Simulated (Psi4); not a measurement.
**LiO (lithium oxide): UMP2/cc-pVQZ (density fitting, density fitting for correlation)**

What is the vertical doublet–quartet gap of LiO (lithium oxide) at UMP2/cc-pVQZ (density fitting, density fitting for correlation)? 

Program for the calculation: Psi4 1.11.

## 1. The system as given

LiO: 2 atoms, total charge 0, spin state doublet. As SMILES, `[Li][O]`. The shape comes from GFN2-xTB, which is rough for such elements, and wasn't checked as a minimum.

Bond lengths: Li1–O2 1.566 Å.

## 2. Energy and gradient at UMP2/cc-pVQZ (density fitting, density fitting for correlation)

Contents of lio.xyz:

```xyz
2
LiO
Li     0.000000     0.000000     0.000000
O      0.000000     0.000000     1.565800
```

Contents of calc.py:

```python
import psi4

psi4.set_memory('1600 MB')
psi4.set_num_threads(1)
psi4.core.set_output_file('psi4.out', False)

with open('lio.xyz') as f:
    atoms = ''.join(f.readlines()[2:])
geom = psi4.geometry('0 2\n' + atoms + '')

psi4.set_options({
    'basis': 'cc-pVQZ',
    'reference': 'uhf',
    'scf_type': 'df',
    'mp2_type': 'df',
})

e, wfn = psi4.gradient('mp2', return_wfn=True)
print('gradient / Eh bohr^-1')
print(e.np.round(6))
print(f'energy = {wfn.energy():.10f} Eh')
```

On the command line:

```bash
$ python calc.py
```

psi4.out:

```text
gradient() will perform analytic gradient computation.
    For method 'MP2', SCF Algorithm Type (re)set to DISK_DF.

   => Loading Basis Set <=

    Name: CC-PVQZ
    Role: ORBITAL
    Keyword: BASIS

         ---------------------------------------------------------
                                   SCF
                              UHF Reference
                        1 Threads,   1525 MiB Core
         ---------------------------------------------------------

  ==> Geometry <==

    Molecular point group: c2v
    Full point group: C_inf_v

    Geometry (in Angstrom), charge = 0, multiplicity = 2:

       Center              X                  Y                   Z               Mass
    ------------   -----------------  -----------------  -----------------  -----------------
         LI           0.000000000000     0.000000000000    -1.088389313724     7.016003436600
         O            0.000000000000     0.000000000000     0.477410686276    15.994914619570

  Running in c2v symmetry.

  Rotational constants: A = ************  B =      1.40989  C =      1.40989 [cm^-1]
  Rotational constants: A = ************  B =  42267.52795  C =  42267.52795 [MHz]
  Nuclear repulsion =    8.111031457453059

  Charge       = 0
  Multiplicity = 2
  Electrons    = 11
  Nalpha       = 6
  Nbeta        = 5

  ==> Algorithm <==

[... 73 lines left out ...]
   @DF-UHF iter   1:   -82.24477526228108   -9.41306e-01   6.82179e-03 ADIIS/DIIS
[... 3 lines left out ...]
   @DF-UHF iter   5:   -82.31316862852746   -1.05676e-04   6.36989e-05 DIIS
[... 3 lines left out ...]
   @DF-UHF iter   9:   -82.31321047861668   -3.46723e-08   3.76670e-07 DIIS
[... 3 lines left out ...]
   @DF-UHF iter  13:   -82.31321047945485   -1.84741e-13   1.30860e-09 DIIS
[... 6 lines left out ...]
   @Spin Contamination Metric:   8.456079884E-03
[... 3 lines left out ...]
   @S   Observed:                5.000000000E-01
[... 42 lines left out ...]
    One-Electron Energy =                -130.7783073227168416
[... 26 lines left out ...]
 Dipole Y            :          0.0000000            0.0000000            0.0000000
[... 78 lines left out ...]
  LS_THC_WEIGHTS_TOLERANCE      => (empty)
[... 57 lines left out ...]
  RMS_MOGRAD_CONVERGENCE        => (empty)
[... 18 lines left out ...]
	For this energy convergence, default residual convergence is:     3.16e-07
[... 36 lines left out ...]
	DF-MP2 Total Energy (a.u.)         :   -82.58387422182923
[... 2 lines left out ...]
	Computing unrelaxed response density matrices...

	Forming independent-pairs...
	Number of alpha independent-pairs:624
	Number of beta independent-pairs :525
	Computing the generalized Fock matrix (GFM)...
	Computing the orbital gradient...
	Forming effective orbital gradient...
	Solving orbital Z-vector equations...

	            PCG Solver
	   ------------------------------
	Iter     RMS Z Vector        RMS Residual
	----    ---------------    ---------------
	  1         4.70e-04         2.20e-04
	  2         1.33e-04         1.61e-04
	  3         8.03e-05         8.02e-05
[... 5 lines of this table left out ...]
	  9         4.14e-08         2.58e-08

	Computing the relaxed PDMs and GFM...

	total time  =          1 seconds =       0.02 minutes

	Forming Gamma^tilde...
	Backtransforming OPDM, TPDM, and GFM to the AO basis...

	total time  =          0 seconds =       0.00 minutes
    Molecular point group: c1
    Full point group: C_inf_v

    Geometry (in Bohr), charge = 0, multiplicity = 2:

       Center              X                  Y                   Z
    ------------   -----------------  -----------------  -----------------
         LI           0.000000000000     0.000000000000    -2.056757720814
         O            0.000000000000     0.000000000000     0.902175446428

  -Total gradient:
     Atom            X                  Y                   Z
    ------   -----------------  -----------------  -----------------
       1        0.000000000000    -0.000000000000     0.038509285966
       2       -0.000000000000     0.000000000000    -0.038509285966
```

On the terminal:

```text
gradient / Eh bohr^-1
[[ 0.       -0.        0.038509]
 [-0.        0.       -0.038509]]
energy = -82.5838742218 Eh
```

Run time: 4.2 s. Hardware: 1 thread of Intel Xeon 6975P-C (Granite Rapids), shared host; peak memory 0.7 GiB.

## 3. The quartet

Contents of job.json:

```json
{
  "schema_name": "qcschema_input",
  "schema_version": 1,
  "molecule": {
    "schema_name": "qcschema_molecule",
    "schema_version": 2,
    "symbols": ["Li", "O"],
    "geometry": [0.0, 0.0, 0.0, 0.0, 0.0, 2.95893317],
    "molecular_charge": 0,
    "molecular_multiplicity": 4
  },
  "driver": "gradient",
  "model": {
    "method": "mp2",
    "basis": "cc-pVQZ"
  },
  "keywords": {
    "reference": "uhf",
    "scf_type": "df",
    "mp2_type": "df"
  }
}
```

On the command line:

```bash
$ psi4 --qcschema job.json -n 1 --memory 1600MB
```

stdout (excerpt; [...] marks lines left out):

```text
[...]
  Running in c2v symmetry.
[...]
  Nuclear repulsion =    8.111031449892463
[...]
  Multiplicity = 4
[...]
  Nalpha       = 7
  Nbeta        = 4
[...]
   @DF-UHF iter   4:   -82.21603120056993   -5.73104e-04   1.23352e-04 ADIIS/DIIS
[...]
   @DF-UHF iter  12:   -82.21614284868353   -1.98952e-13   1.28569e-09 DIIS
[...]
	DF-MP2 Total Energy (a.u.)         :   -82.42160948854202
[...]
```

The result, in JSON:

```text
{
 "driver": "gradient",
 "model": {
  "method": "mp2",
  "basis": "cc-pVQZ"
 },
 "success": true,
 "return_result": [-9.702483533513105e-17, -2.085463248970052e-17, 0.09065136858499412, 9.702483535386492e-17, 2.0854632477156055e-17, -0.09065136858499767],
 "properties": {
  "calcinfo_nbasis": 110,
  "calcinfo_nmo": 110,
  "calcinfo_nalpha": 7,
  "calcinfo_nbeta": 4,
  "calcinfo_natom": 2,
  "nuclear_repulsion_energy": 8.111031449892463,
  "return_energy": -82.42160948854202,
  "return_gradient": [-9.702483533513105e-17, -2.085463248970052e-17, 0.09065136858499412, 9.702483535386492e-17, 2.0854632477156055e-17, -0.09065136858499767],
  "scf_one_electron_energy": -128.20914325483784,
  "scf_two_electron_energy": 37.881968956261815,
  "scf_dipole_moment": [0.0, 0.0, 1.410405148103345],
  "scf_total_energy": -82.21614284868356,
  "scf_iterations": 14,
  "mp2_same_spin_correlation_energy": -0.04456395250915317,
  "mp2_opposite_spin_correlation_energy": -0.1609026873493092,
  "mp2_singles_energy": 0.0,
  "mp2_doubles_energy": -0.2054666398584624,
  "mp2_correlation_energy": -0.20546663985845726,
  "mp2_total_energy": -82.42160948854202
 }
}
```

It took 4.2 s on 1 thread of Intel Xeon 6975P-C (Granite Rapids), shared host; peak memory 0.71 GiB.

## 4. Summary of results

At UMP2/cc-pVQZ (density fitting, density fitting for correlation):

| quantity | value |
| --- | --- |
| doublet: total energy | -82.58387 Eh |
| doublet: HOMO energy (Hartree–Fock orbitals) (highest over α and β) | -9.84 eV |
| doublet: LUMO energy (Hartree–Fock orbitals) (lowest over α and β) | -0.15 eV |
| doublet: correlation energy | -270.7 mEh |
| doublet: ⟨S²⟩ | 0.758 |
| doublet: largest force on an atom | 1.980 eV/Å |
| quartet: total energy | -82.42161 Eh |
| quartet: HOMO energy (Hartree–Fock orbitals) (highest over α and β) | -4.77 eV |
| quartet: LUMO energy (Hartree–Fock orbitals) (lowest over α and β) | -0.70 eV |
| quartet: correlation energy | -205.5 mEh |
| quartet: ⟨S²⟩ | 3.757 |
| quartet: largest force on an atom | 4.661 eV/Å |
| vertical energy of the quartet above the doublet | 4.415 eV |

In words: At this shape the quartet lies 4.42 eV (426 kJ/mol) above the doublet. The largest force (doublet) is 1.98 eV/Å: the shape isn't a stationary point for this species at this level.
